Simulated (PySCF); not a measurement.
# C₃H₅FO₂: core binding energies at several levels of theory

How much do the core binding energies of C₃H₅FO₂ (`CO[C@@H]1O[C@H]1F`) depend on the level of theory, and what does each level cost?

Programs: PySCF 2.14.0, with density-fitted response routines of our own. Each step states its level of theory. These are calculated values for one molecule in the gas phase, unless marked as measured. Atoms are numbered from 0 throughout.

### Step 1. The starting structure

11 atoms, charge 0, multiplicity 1; geometry from: GFN2-xTB. The atoms were then displaced at random by about 0.01 Å, so the start is not that level's minimum.

Bonds of the start (Å): C0–O1 1.45, O1–C2 1.37, C2–O3 1.37, O3–C4 1.37, C4–F5 1.35, C4–C2 1.44, C0–H6 1.10, C0–H7 1.09, C0–H8 1.07, C2–H9 1.11, C4–H10 1.09.

### Step 2. Geometry optimisation at PBE0-D3(BJ)/def2-SVP

The job: settings as JSON, then the geometry in Å.

```
{"job": {"xc": "PBE0", "basis": "def2-SVP", "d3": "d3bj", "grid": 1, "shake": 0.01, "kind": "geom"}, "charge": 0, "multiplicity": 1}
C      1.742030     0.142360    -0.492580
O      0.588250     0.661720     0.209830
C     -0.415460    -0.259080     0.365350
O     -1.229880    -0.498560    -0.716260
C     -1.789350     0.175560     0.343420
F     -2.692330    -0.483660     1.102720
H      2.441490     0.987230    -0.540820
H      1.452700    -0.132980    -1.511450
H      2.163260    -0.676090     0.051310
H     -0.135420    -1.156710     0.945940
H     -2.087170     1.214380     0.226870
```

On the command line:

```sh
$ OMP_NUM_THREADS=1 python probes_run.py task.json out
```

The driver reads the jobs from task.json and runs them one after another.

What it wrote:

```text
step   0  E = -366.89564000  max force = 0.033827
step   1  E = -366.89906795  max force = 0.011964
step   2  E = -366.89914929  max force = 0.008629
step   3  E = -366.89990884  max force = 0.003252
step   4  E = -366.90002922  max force = 0.001291
step   5  E = -366.90002925  max force = 0.003554
step   6  E = -366.90009166  max force = 0.001374
step   7  E = -366.90010386  max force = 0.000824
step   8  E = -366.90011050  max force = 0.000439
optimisation converged
```

Wall time 35 s (1 thread of Arm Neoverse V1, shared host); peak memory 0.44 GiB.

The steps of the relaxation:

```tsv
step	energy from step 0 (eV)	largest force component (eV/Å)
0	0.0000	1.7395
1	-0.0933	0.6152
2	-0.0955	0.4437
3	-0.1162	0.1672
4	-0.1194	0.0664
5	-0.1194	0.1828
6	-0.1211	0.0707
7	-0.1215	0.0424
8	-0.1216	0.0226
```

Close pairs (by a distance rule), those that changed most:

```tsv
bond	before (Å)	after (Å)	change (Å)
C2–O3	1.375	1.429	+0.054
C0–O1	1.447	1.408	-0.039
C0–H8	1.069	1.106	+0.037
O1–C2	1.371	1.353	-0.017
C4–H10	1.087	1.098	+0.011
C2–C4	1.441	1.450	+0.009
C0–H7	1.094	1.103	+0.009
C4–F5	1.351	1.344	-0.007
```

The end geometry stands in the next job.

```tsv
at the end point	value
point group (found at 0.08 Å tolerance)	C1
rotational constants (GHz, main isotopes)	12.810, 2.020, 1.905
dipole moment (D)	2.11
```

### Step 3. X-ray photoelectron lines: SCAN, X2C

The job: settings as JSON, then the geometry in Å.

```
{"job": {"kind": "xps"}, "charge": 0, "multiplicity": 1}
C      1.634318     0.718636    -0.204278
O      0.358481     0.743386     0.391399
C     -0.326990    -0.417248     0.268958
O     -0.999174    -0.654498    -0.970012
C     -1.770883    -0.384364     0.139784
F     -2.507309    -1.409719     0.601507
H      2.114091     1.682286     0.008647
H      1.564755     0.583331    -1.296914
H      2.259480    -0.091256     0.215203
H      0.164020    -1.314295     0.678803
H     -2.337078     0.556081     0.143520
```

Level: delta-SCF UKS SCAN, pcX-2 on the ionised atom, pcseg-1 elsewhere, spin-free X2C.

What it wrote:

```text
ground state, core basis on atom 0 (C), 140 functions
  cycle   1  E = -367.50218413  |g| = 7.50e-01
  cycle   2  E = -367.29343217  |g| = 1.30e+00
  cycle   3  E = -367.59900790  |g| = 1.31e-01
  cycle   4  E = -367.60120102  |g| = 8.36e-02
  cycle   5  E = -367.60242543  |g| = 1.78e-02
  cycle   6  E = -367.60248614  |g| = 4.82e-03
  cycle   7  E = -367.60249088  |g| = 1.46e-03
  cycle   8  E = -367.60249267  |g| = 6.24e-04
  cycle   9  E = -367.60249087  |g| = 1.45e-04
  E(ground) = -367.61243882 Eh
hole in C 1s of atom 0
  cycle   1  E = -356.29795348  |g| = 1.50e+00
  cycle   2  E = -354.45006004  |g| = 2.35e+00
  cycle   3  E = -356.63712386  |g| = 7.10e-01
  cycle   4  E = -356.77892663  |g| = 4.28e-01
  cycle   5  E = -356.83622384  |g| = 1.56e-01
  cycle   6  E = -356.84379208  |g| = 6.82e-02
  cycle   7  E = -356.84533775  |g| = 2.13e-02
  cycle   8  E = -356.84551700  |g| = 5.64e-03
  cycle   9  E = -356.84554005  |g| = 2.36e-03
  cycle  10  E = -356.84554482  |g| = 2.04e-03
  cycle  11  E = -356.84554685  |g| = 6.79e-04
  cycle  12  E = -356.84554714  |g| = 1.22e-04
  E(ion) = -356.85435891 Eh   <S^2> = 0.7736   hole on atom = 1.000   binding energy = 292.742 eV
ground state, core basis on atom 1 (O), 140 functions
  cycle   1  E = -367.63127963  |g| = 9.41e-02
  cycle   2  E = -367.63105971  |g| = 4.31e-02
  cycle   3  E = -367.63085746  |g| = 5.53e-02
  cycle   4  E = -367.63140728  |g| = 7.83e-03
  cycle   5  E = -367.63142091  |g| = 1.58e-03
  cycle   6  E = -367.63142213  |g| = 3.47e-04
  E(ground) = -367.63999676 Eh
hole in O 1s of atom 1
  cycle   1  E = -346.99301767  |g| = 2.22e+00
  cycle   2  E = -346.15197908  |g| = 2.43e+00
  cycle   3  E = -347.60496768  |g| = 7.32e-01
  cycle   4  E = -347.67654344  |g| = 5.82e-01
  cycle   5  E = -347.80340869  |g| = 1.07e-01
  cycle   6  E = -347.80655452  |g| = 5.64e-02
  cycle   7  E = -347.80763004  |g| = 1.19e-02
  cycle   8  E = -347.80767289  |g| = 4.62e-03
  cycle   9  E = -347.80768117  |g| = 1.40e-03
  cycle  10  E = -347.80768186  |g| = 5.03e-04
  cycle  11  E = -347.80768163  |g| = 1.06e-04
  E(ion) = -347.81655625 Eh   <S^2> = 0.7620   hole on atom = 1.000   binding energy = 539.423 eV
ground state, core basis on atom 2 (C), 140 functions
  cycle   1  E = -367.60773384  |g| = 7.96e-02
  cycle   2  E = -367.60645166  |g| = 1.01e-01
  cycle   3  E = -367.60816785  |g| = 2.66e-02
  cycle   4  E = -367.60826740  |g| = 1.27e-02
  cycle   5  E = -367.60829819  |g| = 1.24e-03
  cycle   6  E = -367.60829751  |g| = 2.78e-04
  E(ground) = -367.61841866 Eh
hole in C 1s of atom 2
  cycle   1  E = -356.24912370  |g| = 1.51e+00
  cycle   2  E = -354.94649772  |g| = 2.30e+00
  cycle   3  E = -356.71293087  |g| = 4.94e-01
  cycle   4  E = -356.76359464  |g| = 3.23e-01
  cycle   5  E = -356.79719062  |g| = 1.10e-01
  cycle   6  E = -356.80087654  |g| = 5.33e-02
  cycle   7  E = -356.80189867  |g| = 1.24e-02
  cycle   8  E = -356.80196469  |g| = 4.89e-03
  cycle   9  E = -356.80198019  |g| = 2.27e-03
  cycle  10  E = -356.80198340  |g| = 1.76e-03
  cycle  11  E = -356.80198588  |g| = 4.49e-04
  E(ion) = -356.81098174 Eh   <S^2> = 0.7750   hole on atom = 1.000   binding energy = 294.085 eV
ground state, core basis on atom 3 (O), 140 functions
  cycle   1  E = -367.63215038  |g| = 9.66e-02
  cycle   2  E = -367.63150177  |g| = 7.04e-02
  cycle   3  E = -367.63150405  |g| = 7.04e-02
  cycle   4  E = -367.63235351  |g| = 5.69e-03
  cycle   5  E = -367.63235915  |g| = 1.14e-03
  cycle   6  E = -367.63236035  |g| = 2.70e-04
  E(ground) = -367.64051164 Eh
hole in O 1s of atom 3
  cycle   1  E = -346.99666360  |g| = 2.23e+00
  cycle   2  E = -345.89958080  |g| = 2.58e+00
  cycle   3  E = -347.58144591  |g| = 8.21e-01
  cycle   4  E = -347.72904901  |g| = 5.13e-01
  cycle   5  E = -347.81844639  |g| = 9.48e-02
  cycle   6  E = -347.82121526  |g| = 3.21e-02
  cycle   7  E = -347.82153115  |g| = 1.32e-02
  cycle   8  E = -347.82158612  |g| = 4.37e-03
  cycle   9  E = -347.82159429  |g| = 1.24e-03
  cycle  10  E = -347.82159523  |g| = 4.33e-04
  E(ion) = -347.83067784 Eh   <S^2> = 0.7671   hole on atom = 1.000   binding energy = 539.053 eV
ground state, core basis on atom 4 (C), 140 functions
  cycle   1  E = -367.60838131  |g| = 8.95e-02
  cycle   2  E = -367.60539735  |g| = 1.44e-01
  cycle   3  E = -367.60912282  |g| = 2.62e-02
  cycle   4  E = -367.60922969  |g| = 1.21e-02
  cycle   5  E = -367.60925428  |g| = 1.09e-03
  cycle   6  E = -367.60925548  |g| = 2.51e-04
  E(ground) = -367.61948073 Eh
hole in C 1s of atom 4
  cycle   1  E = -356.22782289  |g| = 1.51e+00
  cycle   2  E = -352.53807369  |g| = 2.90e+00
  cycle   3  E = -356.30857671  |g| = 1.06e+00
  cycle   4  E = -356.68752746  |g| = 4.87e-01
  cycle   5  E = -356.76290551  |g| = 1.70e-01
  cycle   6  E = -356.76851703  |g| = 1.08e-01
  cycle   7  E = -356.77260130  |g| = 3.44e-02
  cycle   8  E = -356.77305497  |g| = 8.62e-03
  cycle   9  E = -356.77308278  |g| = 4.53e-03
  cycle  10  E = -356.77309218  |g| = 1.63e-03
  cycle  11  E = -356.77309497  |g| = 5.82e-04
  cycle  12  E = -356.77309520  |g| = 1.83e-04
  E(ion) = -356.78337543 Eh   <S^2> = 0.7733   hole on atom = 1.000   binding energy = 294.865 eV
ground state, core basis on atom 5 (F), 140 functions
  cycle   1  E = -367.64615559  |g| = 1.18e-01
  cycle   2  E = -367.64563207  |g| = 7.10e-02
  cycle   3  E = -367.64559013  |g| = 7.23e-02
  cycle   4  E = -367.64636368  |g| = 9.82e-03
  cycle   5  E = -367.64638225  |g| = 9.40e-04
  cycle   6  E = -367.64638359  |g| = 3.51e-04
  E(ground) = -367.65889792 Eh
hole in F 1s of atom 5
  cycle   1  E = -341.28031544  |g| = 2.58e+00
  cycle   2  E = -340.01373074  |g| = 2.60e+00
  cycle   3  E = -341.62183927  |g| = 1.08e+00
  cycle   4  E = -342.11618336  |g| = 3.76e-01
  cycle   5  E = -342.15889352  |g| = 1.28e-01
  cycle   6  E = -342.16359346  |g| = 5.82e-02
  cycle   7  E = -342.16484464  |g| = 2.00e-02
  cycle   8  E = -342.16498576  |g| = 6.13e-03
  cycle   9  E = -342.16499879  |g| = 2.10e-03
  cycle  10  E = -342.16500165  |g| = 6.21e-04
  cycle  11  E = -342.16500055  |g| = 2.44e-04
  E(ion) = -342.18353484 Eh   <S^2> = 0.7574   hole on atom = 1.000   binding energy = 693.220 eV
```

Run time: 33 s. Hardware: 1 thread of Arm Neoverse V1, shared host; peak memory 0.47 GiB.

Binding energies by hole, beside the orbital energy of the ground state; the difference holds orbital relaxation and, for a density functional, its self-interaction error:

```tsv
hole	stands for	environment	ΔSCF (eV)	−ε (eV)	⟨S²⟩
C1s on C0	C0	methyl carbon bonded to O	292.74	275.3	0.774
O1s on O1	O1	ether oxygen	539.42	517.6	0.762
C1s on C2	C2	epoxide ring carbon	294.09	276.7	0.775
O1s on O3	O3	ether oxygen	539.05	517.5	0.767
C1s on C4	C4	three-membered-ring carbon bearing a halogen	294.87	277.4	0.773
F1s on F5	F5	fluorine on an sp3 carbon	693.22	667.1	0.757
```

### Step 4. Core holes by ΔSCF: B3LYP, X2C

Same as in step 3 but for these lines:

```diff
@@ -1,2 +1,2 @@
-{"job": {"kind": "xps"}, "charge": 0, "multiplicity": 1}
+{"job": {"kind": "xps", "xc": "B3LYP"}, "charge": 0, "multiplicity": 1}
 C      1.634318     0.718636    -0.204278
```

With the program's defaults for keys left out, this is: delta-SCF UKS B3LYP, pcX-2 on the ionised atom, pcseg-1 elsewhere, spin-free X2C.

What it wrote:

```text
ground state, core basis on atom 0 (C), 140 functions
  cycle   1  E = -367.61937447  |g| = 8.20e-01
  cycle   2  E = -367.42494947  |g| = 1.33e+00
  cycle   3  E = -367.73842695  |g| = 1.04e-01
  cycle   4  E = -367.73949537  |g| = 7.34e-02
  cycle   5  E = -367.74043692  |g| = 9.49e-03
  cycle   6  E = -367.74045303  |g| = 3.69e-03
  cycle   7  E = -367.74045458  |g| = 8.07e-04
  cycle   8  E = -367.74045412  |g| = 2.16e-04
  E(ground) = -367.74016484 Eh
hole in C 1s of atom 0
  cycle   1  E = -356.43810606  |g| = 1.50e+00
  cycle   2  E = -355.33259946  |g| = 2.08e+00
  cycle   3  E = -356.89607361  |g| = 4.42e-01
  cycle   4  E = -356.94818795  |g| = 2.91e-01
  cycle   5  E = -356.97576700  |g| = 9.44e-02
  cycle   6  E = -356.97882539  |g| = 2.92e-02
  cycle   7  E = -356.97912630  |g| = 9.06e-03
  cycle   8  E = -356.97915860  |g| = 2.20e-03
  cycle   9  E = -356.97916261  |g| = 7.56e-04
  cycle  10  E = -356.97916310  |g| = 5.40e-04
  cycle  11  E = -356.97916350  |g| = 1.96e-04
  E(ion) = -356.97891500 Eh   <S^2> = 0.7616   hole on atom = 1.000   binding energy = 292.829 eV
ground state, core basis on atom 1 (O), 140 functions
  cycle   1  E = -367.76823054  |g| = 6.70e-02
  cycle   2  E = -367.76808647  |g| = 3.83e-02
  cycle   3  E = -367.76812717  |g| = 3.50e-02
  cycle   4  E = -367.76832843  |g| = 4.05e-03
  cycle   5  E = -367.76833076  |g| = 7.26e-04
  cycle   6  E = -367.76833079  |g| = 1.62e-04
  E(ground) = -367.76800459 Eh
hole in O 1s of atom 1
  cycle   1  E = -347.14403858  |g| = 2.24e+00
  cycle   2  E = -346.55772543  |g| = 2.32e+00
  cycle   3  E = -347.84967839  |g| = 5.39e-01
  cycle   4  E = -347.87913816  |g| = 4.42e-01
  cycle   5  E = -347.95143679  |g| = 6.14e-02
  cycle   6  E = -347.95254542  |g| = 2.49e-02
  cycle   7  E = -347.95276005  |g| = 5.24e-03
  cycle   8  E = -347.95276869  |g| = 1.84e-03
  cycle   9  E = -347.95277023  |g| = 5.20e-04
  cycle  10  E = -347.95277054  |g| = 2.27e-04
  E(ion) = -347.95246047 Eh   <S^2> = 0.7571   hole on atom = 1.000   binding energy = 539.208 eV
ground state, core basis on atom 2 (C), 140 functions
  cycle   1  E = -367.74449942  |g| = 6.30e-02
  cycle   2  E = -367.74395513  |g| = 7.38e-02
  cycle   3  E = -367.74488788  |g| = 1.43e-02
  cycle   4  E = -367.74491839  |g| = 6.46e-03
  cycle   5  E = -367.74492575  |g| = 1.13e-03
  cycle   6  E = -367.74492644  |g| = 2.30e-04
  E(ground) = -367.74481636 Eh
hole in C 1s of atom 2
  cycle   1  E = -356.38764358  |g| = 1.52e+00
  cycle   2  E = -355.42535701  |g| = 2.13e+00
  cycle   3  E = -356.86840492  |g| = 4.24e-01
  cycle   4  E = -356.90889076  |g| = 2.62e-01
  cycle   5  E = -356.93196658  |g| = 7.15e-02
  cycle   6  E = -356.93365243  |g| = 2.82e-02
  cycle   7  E = -356.93393698  |g| = 5.84e-03
  cycle   8  E = -356.93395368  |g| = 1.84e-03
  cycle   9  E = -356.93395787  |g| = 6.52e-04
  cycle  10  E = -356.93395851  |g| = 2.53e-04
  E(ion) = -356.93385921 Eh   <S^2> = 0.7629   hole on atom = 1.000   binding energy = 294.181 eV
ground state, core basis on atom 3 (O), 140 functions
  cycle   1  E = -367.76847473  |g| = 6.91e-02
  cycle   2  E = -367.76820062  |g| = 4.99e-02
  cycle   3  E = -367.76836453  |g| = 3.93e-02
  cycle   4  E = -367.76862081  |g| = 4.82e-03
  cycle   5  E = -367.76862254  |g| = 7.21e-04
  cycle   6  E = -367.76862442  |g| = 1.78e-04
  E(ground) = -367.76857269 Eh
hole in O 1s of atom 3
  cycle   1  E = -347.14560936  |g| = 2.24e+00
  cycle   2  E = -346.35736006  |g| = 2.46e+00
  cycle   3  E = -347.83913635  |g| = 6.12e-01
  cycle   4  E = -347.90490254  |g| = 4.16e-01
  cycle   5  E = -347.96462641  |g| = 6.39e-02
  cycle   6  E = -347.96585571  |g| = 1.95e-02
  cycle   7  E = -347.96597532  |g| = 6.06e-03
  cycle   8  E = -347.96598776  |g| = 1.86e-03
  cycle   9  E = -347.96598950  |g| = 3.86e-04
  E(ion) = -347.96588896 Eh   <S^2> = 0.7591   hole on atom = 1.000   binding energy = 538.858 eV
ground state, core basis on atom 4 (C), 140 functions
  cycle   1  E = -367.74583650  |g| = 6.58e-02
  cycle   2  E = -367.74486843  |g| = 9.01e-02
  cycle   3  E = -367.74626967  |g| = 1.67e-02
  cycle   4  E = -367.74630660  |g| = 8.88e-03
  cycle   5  E = -367.74631977  |g| = 7.36e-04
  cycle   6  E = -367.74631978  |g| = 1.96e-04
  E(ground) = -367.74618217 Eh
hole in C 1s of atom 4
  cycle   1  E = -356.36678272  |g| = 1.51e+00
  cycle   2  E = -354.38022664  |g| = 2.51e+00
  cycle   3  E = -356.73284561  |g| = 6.48e-01
  cycle   4  E = -356.85696449  |g| = 3.77e-01
  cycle   5  E = -356.90321060  |g| = 9.32e-02
  cycle   6  E = -356.90562309  |g| = 4.53e-02
  cycle   7  E = -356.90635589  |g| = 1.47e-02
  cycle   8  E = -356.90643866  |g| = 3.66e-03
  cycle   9  E = -356.90644837  |g| = 1.11e-03
  cycle  10  E = -356.90645043  |g| = 6.94e-04
  cycle  11  E = -356.90645028  |g| = 3.15e-04
  E(ion) = -356.90627729 Eh   <S^2> = 0.7623   hole on atom = 1.000   binding energy = 294.969 eV
ground state, core basis on atom 5 (F), 140 functions
  cycle   1  E = -367.78978392  |g| = 8.50e-02
  cycle   2  E = -367.78947879  |g| = 5.95e-02
  cycle   3  E = -367.78976340  |g| = 3.97e-02
  cycle   4  E = -367.78998271  |g| = 5.43e-03
  cycle   5  E = -367.78998743  |g| = 7.66e-04
  cycle   6  E = -367.78998866  |g| = 1.74e-04
  E(ground) = -367.78993312 Eh
hole in F 1s of atom 5
  cycle   1  E = -341.43349993  |g| = 2.60e+00
  cycle   2  E = -341.22253724  |g| = 2.25e+00
  cycle   3  E = -342.17258236  |g| = 6.46e-01
  cycle   4  E = -342.22917486  |g| = 5.08e-01
  cycle   5  E = -342.32377263  |g| = 7.33e-02
  cycle   6  E = -342.32538201  |g| = 3.75e-02
  cycle   7  E = -342.32592253  |g| = 7.09e-03
  cycle   8  E = -342.32594167  |g| = 1.76e-03
  cycle   9  E = -342.32594299  |g| = 4.61e-04
  E(ion) = -342.32582260 Eh   <S^2> = 0.7550   hole on atom = 1.000   binding energy = 692.914 eV
```

Run time: 38 s. Hardware: 1 thread of Arm Neoverse V1, shared host; peak memory 0.54 GiB.

Binding energies by hole, beside the orbital energy of the ground state; the difference holds orbital relaxation and, for a density functional, its self-interaction error:

```tsv
hole	stands for	environment	ΔSCF (eV)	−ε (eV)	⟨S²⟩
C1s on C0	C0	methyl carbon bonded to O	292.83	278.7	0.762
O1s on O1	O1	ether oxygen	539.21	521.8	0.757
C1s on C2	C2	epoxide ring carbon	294.18	280.1	0.763
O1s on O3	O3	ether oxygen	538.86	521.8	0.759
C1s on C4	C4	three-membered-ring carbon bearing a halogen	294.97	280.8	0.762
F1s on F5	F5	fluorine on an sp3 carbon	692.91	672.5	0.755
```

[end of part 1 of 4]
